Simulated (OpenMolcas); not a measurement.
# NClO (nitrosyl chloride): a chain of runs

Aim: a single-point energy (UHF/STO-3G), then the energy (CASSCF(4,4)/STO-3G), then the energy (CASPT2(4,4)/STO-3G), then a single-point energy (SC-NEVPT2(4,4)/STO-3G), then a single-point energy (MRCI(4,4)/STO-3G) of NClO (nitrosyl chloride). 

The calculation is run with OpenMolcas 26.06.

4 further runs of the same task are left out: 1 for a known fault of the program, 3 that didn't finish.

## 1. The molecule

NClO has 3 atoms, charge 0, and is taken as a singlet. As SMILES, `O=NCl`. The N2–Cl3 distance was set to 3.587 Å, away from the relaxed value. At this shape a bond of the SMILES string is far longer than usual.

Bond lengths: O1–N2 1.163 Å.

## 2. A single-point energy at UHF/STO-3G (run 1)

step1.input reads:

```
&GATEWAY
BasLib
$CurrDir
Coord
3
angstrom
O        2.002598      -1.754838       0.913151
N        1.013008      -1.980188       0.344431
Cl      -1.001310       0.877440      -0.456580
Basis
STO-3G
Group
NoSym
&SEWARD
&SCF
UHF
Scramble
0.25
PrOrbitals
1 1
```

The basis set STO-3G is read from a file made from the Basis Set Exchange's data (not shown).

Launch:

```console
$ export MOLCAS_MEM=1860
$ pymolcas step1.input > step1.log
```

Log:

```text
--- Start Module: gateway ---
[...]
--- Stop Module: gateway /rc=_RC_ALL_IS_WELL_ ---
--- Start Module: seward ---
[...]
      Basis functions           19
--- Stop Module: seward /rc=_RC_ALL_IS_WELL_ ---
--- Start Module: scf ---
[...]
       Convergence after  48 Iterations
[...]
::    Total SCF energy                               -582.0768585749
[...]
      Total spin, S                                     0.7346128704
[...]
      Total electronic charge=   32.000000
      Total            charge=   -0.000000
[...]
      Dipole Moment (debye):
      Origin of the operator (angstrom)=    0.1724   -0.3866    0.0533
                   X=  2.2463E-01               Y=  4.5784E-02               Z=  1.2853E-01           Total=  2.6282E-01
      Quadrupole Moment (debye*angstrom):
[...]
--- Stop Module: scf /rc=_RC_ALL_IS_WELL_ ---
[...]
```

Wall time 2.4 s (1 thread of Arm Neoverse V1, shared host); peak memory 0.37 GiB.

## 3. A single-point energy at CASSCF(4,4)/STO-3G (run 2)

step2.inp reads:

```
* ClNO CASSCF

&gateway
 baslib=$CurrDir
 coord
 3
 angstrom
 O        2.002598      -1.754838       0.913151
 N        1.013008      -1.980188       0.344431
 Cl      -1.001310       0.877440      -0.456580
 basis=STO-3G
 group=NoSym

&seward

&rasscf
 fileorb=$CurrDir/step1.UnaOrb
 spin=1
 nactel=4 0 0
 inactive=14
 ras2=4
 orblisting=Nothing
```

The basis set STO-3G is read from a file made from the Basis Set Exchange's data (not shown).

Launch:

```console
$ export MOLCAS_MEM=1860
$ pymolcas step2.inp > step2.log
```

Log:

```text
--- Start Module: gateway ---
[...]
--- Stop Module: gateway /rc=_RC_ALL_IS_WELL_ ---
--- Start Module: seward ---
[...]
      Basis functions           19
--- Stop Module: seward /rc=_RC_ALL_IS_WELL_ ---
--- Start Module: rasscf ---
[...]
      Number of active orbitals                  4
[...]
      Spin quantum number                      0.0
[...]
      Active orbitals                            4
[...]
      Number of CSFs                            20
[...]
      Number of root(s) required                 1
[...]
      Convergence after 14 iterations
[...]
      printout of CI-coefficients larger than  0.05 for root  1
      energy=    -582.122435
      conf/sym  1111     Coeff  Weight
             1  2200  -0.68496 0.46918
             6  2020   0.68423 0.46816
            14  0202   0.17295 0.02991
            20  0022  -0.17276 0.02985
      Natural orbitals and occupation numbers for root  1
      sym 1:   1.877578   1.001080   0.998923   0.122419
      ************************************************************************************************************************
      *                                                    Final results                                                     *
[...]
::    RASSCF root number  1 Total energy:   -582.12243454
[...]
      Total electronic charge=   32.000000
      Total            charge=   -0.000000
[...]
      Dipole Moment (debye):
      Origin of the operator (angstrom)=    0.1724   -0.3866    0.0533
                   X=  3.1733E-01               Y=  6.5881E-02               Z=  1.8167E-01           Total=  3.7154E-01
      Quadrupole Moment (debye*angstrom):
[...]
--- Stop Module: rasscf /rc=_RC_ALL_IS_WELL_ ---
[...]
```

It took 1.7 s on 1 thread of Arm Neoverse V1, shared host; peak memory 0.37 GiB.

## 4. The energy at CASPT2(4,4)/STO-3G (run 3)

step3.input reads:

```
* ClNO CASPT2
&GATEWAY
BasLib=$CurrDir
Coord
3
angstrom
O        2.002598      -1.754838       0.913151
N        1.013008      -1.980188       0.344431
Cl      -1.001310       0.877440      -0.456580
Basis=STO-3G
Group=NoSym
&SEWARD
&RASSCF
FileOrb=$CurrDir/step2.RasOrb
Spin=1
Nactel=4 0 0
Inactive=14
Ras2=4
OrbListing=Nothing
&CASPT2
Imaginary=0.1
Frozen=7
```

The basis set STO-3G is read from a file made from the Basis Set Exchange's data (not shown).

Launch:

```console
$ export MOLCAS_MEM=1860
$ pymolcas step3.input > step3.log
```

Log:

```text
--- Start Module: gateway ---

                                              &GATEWAY

                       available to each process: 1.9 GB of memory, 1 thread

 Basis Set     1 Label: O.STO-3G
 Basis set is read from library:.
 basistype.tbl is not found

 Basis Set     2 Label: N.STO-3G
 Basis set is read from library:.
 basistype.tbl is not found

 Basis Set     3 Label: CL.STO-3G
 Basis set is read from library:.
 basistype.tbl is not found

++    Symmetry information:
      ---------------------

[... 213 lines left out ...]
      Note: transformation to natural orbitals
[... 10 lines left out ...]
      Natural orbitals and occupation numbers for root  1
[... 20 lines left out ...]
      Final state energy(ies):
[... 45 lines left out ...]
      Natural orbitals for root   1 are written to the RASORB.1 file
[... 71 lines left out ...]
 Compute H0 matrices for state    1
[... 4 lines left out ...]
********************************************************************************
  CASPT2 EQUATION SOLUTION
--------------------------------------------------------------------------------
 Invalid disk address                    -8
 I/O error in DaFile_checkarg
 Unit =                    45

--- Stop Module: caspt2 /rc=-6 ---

.########################.
.# Non-zero return code #.
.########################.

    Timing: Wall=1.39 User=1.01 System=0.37
```

Wall time 1.6 s (1 thread of Arm Neoverse V1, shared host); peak memory 0.37 GiB.

The run ended with an error.

## 5. The energy at SC-NEVPT2(4,4)/STO-3G (run 4)

step4.input reads:

```
* ClNO NEVPT2
&gateway
baslib
$CurrDir
coord
3
angstrom
O        2.002598      -1.754838       0.913151
N        1.013008      -1.980188       0.344431
Cl      -1.001310       0.877440      -0.456580
basis
STO-3G
group
NoSym
&seward
&rasscf
fileorb
$CurrDir/step2.RasOrb
spin
1
nactel
4 0 0
inactive
14
ras2
4
orblisting
Nothing
&caspt2
sc-nevpt2
frozen
7
```

The basis set STO-3G is read from a file made from the Basis Set Exchange's data (not shown).

Launch:

```console
$ export MOLCAS_MEM=1860
$ pymolcas step4.input > step4.log
```

Log:

```text
--- Start Module: gateway ---
[...]
--- Stop Module: gateway /rc=_RC_ALL_IS_WELL_ ---
[...]
      Basis functions           19
[...]
--- Start Module: rasscf ---
[...]
      Number of active orbitals                  4
[...]
      Spin quantum number                      0.0
[...]
      Active orbitals                            4
[...]
      Number of CSFs                            20
[...]
      Number of root(s) required                 1
[...]
      Convergence after  4 iterations
[...]
      printout of CI-coefficients larger than  0.05 for root  1
      energy=    -582.122435
      conf/sym  1111     Coeff  Weight
             1  2200  -0.68496 0.46918
             6  2020   0.68422 0.46816
            14  0202   0.17295 0.02991
            20  0022  -0.17276 0.02985
      Natural orbitals and occupation numbers for root  1
      sym 1:   1.877571   1.001082   0.998921   0.122426
      ************************************************************************************************************************
      *                                                    Final results                                                     *
[...]
::    RASSCF root number  1 Total energy:   -582.12243455
[...]
      Total electronic charge=   32.000000
      Total            charge=   -0.000000
[...]
      Dipole Moment (debye):
      Origin of the operator (angstrom)=    0.1724   -0.3866    0.0533
                   X=  3.1720E-01               Y=  6.5852E-02               Z=  1.8159E-01           Total=  3.7139E-01
      Quadrupole Moment (debye*angstrom):
[...]
--- Stop Module: rasscf /rc=_RC_ALL_IS_WELL_ ---
[...]
      E2 (Variational):          -0.0657003302
[...]
      E2 (Variational):          -0.0653601387
      Total energy:            -582.1877946903
[...]
      Reference weight:           0.97173
[...]
::    SC-NEVPT2 Root  1     Total energy:   -582.18779469
[...]
```

Run time: 1.6 s. Hardware: 1 thread of Arm Neoverse V1, shared host; peak memory 0.37 GiB.

## 6. A single-point energy at MRCI(4,4)/STO-3G (run 5)

step5.inp reads:

```
* ClNO MRCI

&gateway
 baslib=$CurrDir
 coord
 3
 angstrom
 O        2.002598      -1.754838       0.913151
 N        1.013008      -1.980188       0.344431
 Cl      -1.001310       0.877440      -0.456580
 basis=STO-3G
 group=NoSym

&seward

&rasscf
 fileorb=$CurrDir/step2.RasOrb
 spin=1
 nactel=4 0 0
 inactive=14
 ras2=4
 orblisting=Nothing

&motra
 lumorb
 frozen=7

&guga
 electrons=18
 spin=1
 inactive=7
 active=4
 ciall=1

&mrci
 sdci
```

The basis set STO-3G is read from a file made from the Basis Set Exchange's data (not shown).

Launch:

```console
$ export MOLCAS_MEM=1860
$ pymolcas step5.inp > step5.log
```

Log:

```text
--- Start Module: gateway ---
[...]
      Basis functions           19
[...]
      Number of active orbitals                  4
[...]
      Spin quantum number                      0.0
[...]
      Active orbitals                            4
[...]
      Number of CSFs                            20
[...]
      Number of root(s) required                 1
[...]
      Convergence after  4 iterations
[...]
      printout of CI-coefficients larger than  0.05 for root  1
      energy=    -582.122435
      conf/sym  1111     Coeff  Weight
             1  2200  -0.68496 0.46918
             6  2020   0.68422 0.46816
            14  0202   0.17295 0.02991
            20  0022  -0.17276 0.02985
      Natural orbitals and occupation numbers for root  1
      sym 1:   1.877571   1.001082   0.998921   0.122426
      ************************************************************************************************************************
      *                                                    Final results                                                     *
[...]
::    RASSCF root number  1 Total energy:   -582.12243455
[...]
      Dipole Moment (debye):
      Origin of the operator (angstrom)=    0.1724   -0.3866    0.0533
                   X=  3.1720E-01               Y=  6.5852E-02               Z=  1.8159E-01           Total=  3.7139E-01
      Quadrupole Moment (debye*angstrom):
[...]
--- Start Module: guga ---
[...]
       (But an ACPF correction will be computed)
       USE THE DEFAULT ACPF G-VALUE GFAC=  0.11111111111111110
[...]
                      CI ENERGY:  -582.20413406
[...]
                ACPF CORRECTION:    -0.00439479
[...]
      Total electronic charge=   32.000000
      Total            charge=   -0.000000
[...]
     ACPF CORRECTION:     -0.00439479
[...]
  CI State   1     Total energy:   -582.20413406     QDav:     -0.00497760     QACPF:     -0.00439479
[...]
```

It took 3 s on 1 thread of Arm Neoverse V1, shared host; peak memory 0.37 GiB.

## 7. Summary of results

| quantity | value |
| --- | --- |
| run 1, UHF/STO-3G: total energy | -582.07686 Eh |
| run 1, UHF/STO-3G: dipole moment | 0.26 D |
| run 1, UHF/STO-3G: HOMO energy | -8.90 eV |
| run 1, UHF/STO-3G: LUMO energy | 1.69 eV |
| run 1, UHF/STO-3G: HOMO–LUMO gap | 10.59 eV |
| run 1, UHF/STO-3G: ⟨S²⟩ | 1.274 |
| run 2, CASSCF(4,4)/STO-3G: total energy | -582.12243 Eh |
| run 2, CASSCF(4,4)/STO-3G: dipole moment (CASSCF density) | 0.37 D |
| run 4, SC-NEVPT2(4,4)/STO-3G: total energy | -582.18779 Eh |
| run 4, SC-NEVPT2(4,4)/STO-3G: dipole moment (CASSCF density) | 0.37 D |
| run 5, MRCI(4,4)/STO-3G: total energy | -582.20413 Eh |
| run 5, MRCI(4,4)/STO-3G: dipole moment (CASSCF density) | 0.37 D |
| run 3, CASPT2(4,4)/STO-3G | no result (crashed) |

What this shows: ⟨S²⟩ (run 1, UHF/STO-3G) is 1.27 where a pure singlet has 0.00: the reference is spin-contaminated. Mulliken charges (run 1, UHF/STO-3G) run from -0.05 on O1 to +0.05 on N2; they depend strongly on the basis. 1 of the 5 runs did not end normally.
